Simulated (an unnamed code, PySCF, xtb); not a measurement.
Pair of molecules: NH3 (SMILES N) (first 4 atoms) with C2H4 (SMILES C=C); geometry from B3LYP-D3(BJ)/def2-TZVP, rigid monomers moved along the line of their centres of mass till N1···H10 is 3.49 Å.
(charge 0, multiplicity 1):
```xyz
10

N      0.12296    -0.08712    -0.16612
H      0.32890     0.70779    -0.76038
H      0.72357    -0.84903    -0.45979
H     -0.83350    -0.36547    -0.35436
C     -0.47364    -0.26986     5.14051
C      0.32057     0.46352     4.37308
H     -1.16451    -0.98920     4.71585
H     -0.46934    -0.18531     6.22106
H      1.00885     1.18065     4.80698
H      0.31367     0.37525     3.29179
```

Interaction energies are E(AB) − E(A) − E(B) at the monomers' geometry in the complex; basis-set methods are counterpoise corrected. Rows marked so take none.

Frozen-core correlation. CBS(a, b) extrapolates the correlation energy as X⁻³ and adds the Hartree–Fock energy of set b. Rows in 6-31G* carry no dispersion term and start afresh at each structure (6-31G* with six Cartesian d functions).

The values were computed with the unnamed code (Gaussian orbitals); PySCF for 6-31G* rows; xtb for the GFN methods. Each number belongs to the level named beside it.

What is the computed interaction energy (GFN1-xTB)?

-0.3 kcal/mol

The unnamed code is an electronic-structure program.
